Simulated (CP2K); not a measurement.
# C3H3 (SMILES C#C[CH2]), step by step

Aim: a series of 8 runs (RPA@PBE/ccGRB-D) of C3H3. The setting varied is the cutoff. 

Program for the calculation: CP2K 2026.2.

8 further runs of the same task are left out: 8 set aside as unsound or not needed.

**1. The system as given**

C3H3 has 6 atoms, charge 0, and is taken as a doublet. SMILES: `C#C[CH2]`. Geometry: relaxed at GFN2-xTB.

Bond lengths: C1–C2 1.219 Å, C2–C3 1.352 Å, C1–H4 1.048 Å, C3–H5 1.075 Å, C3–H6 1.075 Å. Angles: C1–C2–C3 179.9°, C2–C1–H4 180.0°, C2–C3–H5 120.7°, C2–C3–H6 120.6°, H5–C3–H6 118.7°.

**2. A single-point energy at RPA@PBE/ccGRB-D (density fitting, core potential, minimax 1, quadrature points 10) (run 1)**

molecule.xyz reads:

```xyz
6

C     -1.242790    -0.600410    -0.579260
C     -0.230430    -0.112270    -0.106650
C      0.892220     0.430790     0.415890
H     -2.112640    -1.020740    -0.985480
H      1.808900     0.441380    -0.145140
H      0.884730     0.861250     1.400630
```

calc.inp reads:

```
&GLOBAL
    PROJECT calc
    RUN_TYPE ENERGY
    PRINT_LEVEL MEDIUM
&END GLOBAL
&FORCE_EVAL
    METHOD QUICKSTEP
    &DFT
        BASIS_SET_FILE_NAME BASIS_ccGRB_UZH
        POTENTIAL_FILE_NAME POTENTIAL_UZH
        AUTO_BASIS RI_AUX MEDIUM
        SORT_BASIS EXP
        MULTIPLICITY 2
        SPIN_POLARIZED T
        &QS
            METHOD GPW
            EPS_DEFAULT 1.0E-10
        &END QS
        &MGRID
            CUTOFF 350
            REL_CUTOFF 50
            NGRIDS 4
        &END MGRID
        &POISSON
            PERIODIC NONE
            POISSON_SOLVER MULTIPOLE
        &END POISSON
        &SCF
            SCF_GUESS ATOMIC
            EPS_SCF 1.0E-06
            MAX_SCF 50
            &OT
                MINIMIZER DIIS
                PRECONDITIONER FULL_SINGLE_INVERSE
            &END OT
            &OUTER_SCF
                EPS_SCF 1.0E-06
                MAX_SCF 5
            &END OUTER_SCF
        &END SCF
        &XC
            &XC_FUNCTIONAL
                &GGA_X_PBE
                &END GGA_X_PBE
                &GGA_C_PBE
                &END GGA_C_PBE
            &END XC_FUNCTIONAL
            &WF_CORRELATION
                &RI_RPA
                    QUADRATURE_POINTS 10
                    MINIMAX_QUADRATURE T
                    &HF
                        FRACTION 1
                        &SCREENING
                            EPS_SCHWARZ 1.0E-09
                        &END SCREENING
                        &MEMORY
                            MAX_MEMORY 1750
                        &END MEMORY
                    &END HF
                &END RI_RPA
                MEMORY 1500
                &INTEGRALS
                    ERI_METHOD OS
                &END INTEGRALS
                &LOW_SCALING
                &END LOW_SCALING
            &END WF_CORRELATION
        &END XC
        &PRINT
            &MOMENTS
                PERIODIC F
                REFERENCE COM
                MAX_MOMENT 1
            &END MOMENTS
            &MO_CUBES
                NLUMO 1
                NHOMO -1
                WRITE_CUBE F
            &END MO_CUBES
            &HIRSHFELD OFF
            &END HIRSHFELD
        &END PRINT
    &END DFT
    &SUBSYS
        &CELL
            ABC 10.9 8.9 9.4
            PERIODIC NONE
        &END CELL
        &TOPOLOGY
            COORD_FILE_NAME molecule.xyz
            COORD_FILE_FORMAT XYZ
            &CENTER_COORDINATES
            &END CENTER_COORDINATES
        &END TOPOLOGY
        &KIND C
            BASIS_SET ccGRB-D-q4
            POTENTIAL GTH-PBE-q4
        &END KIND
        &KIND H
            BASIS_SET ccGRB-D-q1
            POTENTIAL GTH-PBE-q1
        &END KIND
    &END SUBSYS
&END FORCE_EVAL
```

Command:

```console
OMP_NUM_THREADS=2 cp2k.psmp calc.inp > calc.out
```

Log (excerpt; [...] marks lines left out):

```text
CP2K| version string:                                       CP2K version 2026.2
[...]
 GLOBAL| Method name                                                        CP2K
[...]
 GLOBAL| Run type                                                         ENERGY
[...]
 DFT| Spin unrestricted (spin-polarized) Kohn-Sham calculation               UKS
 DFT| Multiplicity                                                             2
[...]
 DFT| Charge                                                                   0
[...]
 FUNCTIONAL| GGA_X_PBE:
[...]
 FUNCTIONAL| GGA_C_PBE:
[...]
 QS| Method:                                                                 GPW
[...]
 QS| Density cutoff [a.u.]:                                                175.0
[...]
 QS| Relative density cutoff [a.u.]:                                        25.0
[...]
                             - Atoms:                                          6
[...]
                             - Spherical basis functions:                     54
[...]
 Number of electrons:                                                          8
[...]
     1 OT DIIS     0.80E-01    1.1     0.10271322       -17.7427471993 -1.77E+01
[...]
    27 OT DIIS     0.80E-01    1.3     0.00000071       -18.6549880147 -1.98E-10
  *** SCF run converged in    27 steps ***
[...]
  Overlap energy of the core charge distribution:               0.00001290501985
  Self energy of the core charge distribution:                -44.21405958622009
  Core Hamiltonian energy:                                     13.66555383953428
  Hartree energy:                                              18.07388190023203
  Exchange-correlation energy:                                 -6.18037707326597
  Total energy:                                               -18.65498801469990
[...]
                     Mulliken Population Analysis
 #  Atom  Element  Kind  Atomic population (alpha,beta) Net charge  Spin moment
       1     C        1         2.314651     1.801002    -0.115653     0.513648
       2     C        1         1.819061     1.976119     0.204820    -0.157058
       3     C        1         2.443180     1.740579    -0.183760     0.702601
       4     H        2         0.487239     0.503061     0.009700    -0.015822
       5     H        2         0.468075     0.489774     0.042151    -0.021699
       6     H        2         0.467794     0.489464     0.042742    -0.021670
 # Total charge and spin        8.000000     7.000000     0.000000     1.000000
[...]
  Dipole moment [Debye]
    X=  0.9970368E-01 Y=  0.4901887E-01 Z=  0.4532026E-01  Total=      0.1199900
[...]
 HOMO - LUMO gap [eV] :    3.361586
[...]
 ENERGY| Total FORCE_EVAL ( QS ) energy [hartree]            -18.694998145454122
[...]
```

It took 38 s on 2 threads of Arm Neoverse V1, shared host; peak memory 0.95 GiB.

**3. The singlet cation: a single-point energy at RPA@PBE/ccGRB-D (density fitting, core potential, minimax 1, quadrature points 10) (run 2)**

molecule.xyz is that of step 2.

qs.inp reads:

```
&GLOBAL
 PROJECT qs
 RUN_TYPE ENERGY
 PRINT_LEVEL MEDIUM
&END GLOBAL

&FORCE_EVAL
 METHOD QUICKSTEP
 &DFT
  BASIS_SET_FILE_NAME BASIS_ccGRB_UZH
  POTENTIAL_FILE_NAME POTENTIAL_UZH
  AUTO_BASIS RI_AUX MEDIUM
  SORT_BASIS EXP
  CHARGE 1
  &QS
   METHOD GPW
   EPS_DEFAULT 1.0E-10
  &END QS
  &MGRID
   CUTOFF 350
   REL_CUTOFF 50
   NGRIDS 4
  &END MGRID
  # cluster boundary conditions
  &POISSON
   PERIODIC NONE
   POISSON_SOLVER MULTIPOLE
  &END POISSON
  &SCF
   SCF_GUESS ATOMIC
   EPS_SCF 1.0E-06
   MAX_SCF 150
   ADDED_MOS 5
   &DIAGONALIZATION
    ALGORITHM STANDARD
   &END DIAGONALIZATION
   &MIXING
    METHOD DIRECT_P_MIXING
    ALPHA 0.4
   &END MIXING
  &END SCF
  &XC
   &XC_FUNCTIONAL
    &GGA_X_PBE
    &END GGA_X_PBE
    &GGA_C_PBE
    &END GGA_C_PBE
   &END XC_FUNCTIONAL
   # correlation from orbitals
   &WF_CORRELATION
    &RI_RPA
     QUADRATURE_POINTS 10
     MINIMAX_QUADRATURE T
     &HF
      FRACTION 1
      &SCREENING
       EPS_SCHWARZ 1.0E-09
      &END SCREENING
      &MEMORY
       MAX_MEMORY 1750
      &END MEMORY
     &END HF
    &END RI_RPA
    MEMORY 1500
    &INTEGRALS
     ERI_METHOD OS
    &END INTEGRALS
    &LOW_SCALING
    &END LOW_SCALING
   &END WF_CORRELATION
  &END XC
  # extra output
  &PRINT
   &MOMENTS
    PERIODIC F
    REFERENCE COM
    MAX_MOMENT 1
   &END MOMENTS
   &MO ON
    ENERGIES T
    OCCUPATION_NUMBERS T
    NDIGITS 6
    &EACH
     QS_SCF 0
    &END EACH
    ADD_LAST NUMERIC
   &END MO
   &HIRSHFELD OFF
   &END HIRSHFELD
  &END PRINT
 &END DFT
 # atoms, cell and kinds
 &SUBSYS
  &CELL
   ABC 10.9 8.9 9.4
   PERIODIC NONE
  &END CELL
  &TOPOLOGY
   COORD_FILE_NAME molecule.xyz
   COORD_FILE_FORMAT XYZ
   &CENTER_COORDINATES
   &END CENTER_COORDINATES
  &END TOPOLOGY
  &KIND C
   BASIS_SET ccGRB-D-q4
   POTENTIAL GTH-PBE-q4
  &END KIND
  &KIND H
   BASIS_SET ccGRB-D-q1
   POTENTIAL GTH-PBE-q1
  &END KIND
 &END SUBSYS
&END FORCE_EVAL
```

Command:

```console
OMP_NUM_THREADS=2 cp2k.psmp -i qs.inp -o qs.out
```

Log (excerpt; [...] marks lines left out):

```text
CP2K| version string:                                       CP2K version 2026.2
[...]
 GLOBAL| Method name                                                        CP2K
[...]
 GLOBAL| Run type                                                         ENERGY
[...]
 DFT| Spin restricted Kohn-Sham (RKS) calculation                            RKS
 DFT| Multiplicity                                                             1
[...]
 DFT| Charge                                                                   1
[...]
 FUNCTIONAL| GGA_X_PBE:
[...]
 FUNCTIONAL| GGA_C_PBE:
[...]
 QS| Method:                                                                 GPW
[...]
 QS| Density cutoff [a.u.]:                                                175.0
[...]
 QS| Relative density cutoff [a.u.]:                                        25.0
[...]
                             - Atoms:                                          6
[...]
                             - Spherical basis functions:                     54
[...]
 Number of electrons:                                                         14
[...]
     1 P_Mix/Diag. 0.40E+00    0.6     0.66001254       -17.5263086061 -1.75E+01
[...]
    16 DIIS/Diag.  0.35E-06    0.6     0.00000021       -18.3329699808 -8.15E-12
  *** SCF run converged in    16 steps ***
[...]
  Overlap energy of the core charge distribution:               0.00001290501985
  Self energy of the core charge distribution:                -44.21405958622009
  Core Hamiltonian energy:                                     13.21684999479668
  Hartree energy:                                              18.50141193648506
  Exchange-correlation energy:                                 -5.83718523088571
  Total energy:                                               -18.33296998080421
[...]
  Dipole moment [Debye]
    X=  0.5254677E+00 Y=  0.2594218E+00 Z=  0.2509792E+00  Total=      0.6375002
[...]
 ENERGY| Total FORCE_EVAL ( QS ) energy [hartree]            -18.388145652570604
[...]
```

It took 13 s on 2 threads of Arm Neoverse V1, shared host; peak memory 0.79 GiB.

Runs 3 to 7 aren't shown in full; the table further down has their settings and results.

**4. The singlet cation: a single-point energy at RPA@PBE/ccGRB-D (density fitting, core potential, minimax 1, quadrature points 10) (run 8)**

molecule.xyz is that of step 3.

qs.inp reads:

```
&GLOBAL
  PROJECT_NAME qs
  RUN_TYPE ENERGY
  PRINT_LEVEL MEDIUM
&END

&FORCE_EVAL
  METHOD QS
  &DFT
    BASIS_SET_FILE_NAME BASIS_ccGRB_UZH
    POTENTIAL_FILE_NAME POTENTIAL_UZH
    AUTO_BASIS RI_AUX MEDIUM
    SORT_BASIS EXP
    CHARGE 1
    MULTIPLICITY 1
    &QS
      METHOD GPW
      EPS_DEFAULT 1.0E-10
    &END
    &MGRID
      CUTOFF 800
      REL_CUTOFF 50
      NGRIDS 4
    &END
    &POISSON
      PERIODIC NONE
      POISSON_SOLVER MULTIPOLE
    &END
    &SCF
      SCF_GUESS ATOMIC
      EPS_SCF 1.0E-06
      MAX_SCF 150
      ADDED_MOS 5
      &DIAGONALIZATION
        ALGORITHM STANDARD
      &END
      &MIXING
        METHOD DIRECT_P_MIXING
        ALPHA 0.4
      &END
    &END
    &XC
      &XC_FUNCTIONAL
        &GGA_X_PBE
        &END
        &GGA_C_PBE
        &END
      &END
      &WF_CORRELATION
        &RI_RPA
          QUADRATURE_POINTS 10
          MINIMAX_QUADRATURE T
          &HF
            FRACTION 1
            &SCREENING
              EPS_SCHWARZ 1.0E-09
              SCREEN_ON_INITIAL_P F
            &END
            &INTERACTION_POTENTIAL
              POTENTIAL_TYPE COULOMB
            &END
            &MEMORY
              MAX_MEMORY 1750
            &END
          &END
        &END
        MEMORY 1500
        &INTEGRALS
          ERI_METHOD OS
        &END
        &LOW_SCALING
        &END
      &END
    &END
    &PRINT
      &MOMENTS
        PERIODIC F
        REFERENCE COM
        MAX_MOMENT 1
      &END
      &MO ON
        ENERGIES T
        OCCUPATION_NUMBERS T
        NDIGITS 6
        &EACH
          QS_SCF 0
        &END
        ADD_LAST NUMERIC
      &END
      &HIRSHFELD OFF
      &END
    &END
  &END
  &SUBSYS
    &CELL
      ABC [angstrom] 10.9 8.9 9.4
      PERIODIC NONE
    &END
    &TOPOLOGY
      COORD_FILE_NAME molecule.xyz
      COORD_FILE_FORMAT XYZ
      &CENTER_COORDINATES
      &END
    &END
    &KIND C
      BASIS_SET ccGRB-D-q4
      POTENTIAL GTH-PBE-q4
    &END
    &KIND H
      BASIS_SET ccGRB-D-q1
      POTENTIAL GTH-PBE-q1
    &END
  &END
&END
```

Command:

```console
OMP_NUM_THREADS=2 cp2k.psmp qs.inp > qs.out
```

Log (excerpt; [...] marks lines left out):

```text
CP2K| version string:                                       CP2K version 2026.2
[...]
 GLOBAL| Method name                                                        CP2K
[...]
 GLOBAL| Run type                                                         ENERGY
[...]
 DFT| Spin restricted Kohn-Sham (RKS) calculation                            RKS
 DFT| Multiplicity                                                             1
[...]
 DFT| Charge                                                                   1
[...]
 FUNCTIONAL| GGA_X_PBE:
[...]
 FUNCTIONAL| GGA_C_PBE:
[...]
 QS| Method:                                                                 GPW
[...]
 QS| Density cutoff [a.u.]:                                                400.0
[...]
 QS| Relative density cutoff [a.u.]:                                        25.0
[...]
                             - Atoms:                                          6
[...]
                             - Spherical basis functions:                     54
[...]
 Number of electrons:                                                         14
[...]
     1 P_Mix/Diag. 0.40E+00    2.2     0.66003241       -17.5263089868 -1.75E+01
[...]
    16 DIIS/Diag.  0.35E-06    2.6     0.00000021       -18.3329724082 -8.29E-12
  *** SCF run converged in    16 steps ***
[...]
  Overlap energy of the core charge distribution:               0.00001290501985
  Self energy of the core charge distribution:                -44.21405958622009
  Core Hamiltonian energy:                                     13.21686517531783
  Hartree energy:                                              18.50139824477387
  Exchange-correlation energy:                                 -5.83718914705227
  Total energy:                                               -18.33297240816081
[...]
  Dipole moment [Debye]
    X=  0.5254125E+00 Y=  0.2594446E+00 Z=  0.2509443E+00  Total=      0.6374503
[...]
 ENERGY| Total FORCE_EVAL ( QS ) energy [hartree]            -18.388146120340863
[...]
```

It took 44 s on 2 threads of Arm Neoverse V1, shared host; peak memory 1.9 GiB.

**5. The series**

```tsv
run	cutoff	iteration cap	partner	energy (Eh)	HOMO energy (eV)	LUMO energy (eV)	correlation energy (mEh)	wall time
1	350	50	base	-18.694998	-5.17	-3.35	-579.3	38 s
2	350	150	cation	-18.388146	-14.37	-12.27	-577.0	13 s
3	450	50	base	-18.694998	-5.17	-3.35	-579.3	54 s
4	450	150	cation	-18.388146	-14.37	-12.27	-577.0	19 s
5	600	50	base	-18.694998	-5.17	-3.35	-579.3	84 s
6	600	150	cation	-18.388146	-14.37	-12.27	-577.0	28 s
7	800	50	base	-18.694999	-5.17	-3.35	-579.3	2.2 min
8	800	150	cation	-18.388146	-14.37	-12.27	-577.0	44 s
```

Convergence of the total energy of doublet C3H3 with the cutoff, against the last point:

```tsv
cutoff	from the last (mEh)	wall time
350 Ry	+0.000	38 s
450 Ry	+0.000	54 s
600 Ry	+0.000	84 s
800 Ry	+0.000	2.2 min
```

Convergence of the dipole moment (of the density that the program reports) of doublet C3H3 with the cutoff, against the last point:

```tsv
cutoff	from the last (D)	wall time
350 Ry	+0.0000	38 s
450 Ry	+0.0000	54 s
600 Ry	-0.0000	84 s
800 Ry	+0.0000	2.2 min
```

**6. What came out**

```
                                                     quantity         value
                          singlet cation, run 8: total energy  -18.38815 Eh
  singlet cation, run 8: HOMO energy (PBE Kohn–Sham orbitals)     -14.37 eV
  singlet cation, run 8: LUMO energy (PBE Kohn–Sham orbitals)     -12.27 eV
singlet cation, run 8: HOMO–LUMO gap (PBE Kohn–Sham orbitals)       2.10 eV
                singlet cation, run 8: RPA correlation energy    -577.0 mEh
```

All runs together took 6.9 min, the longest 2.2 min.
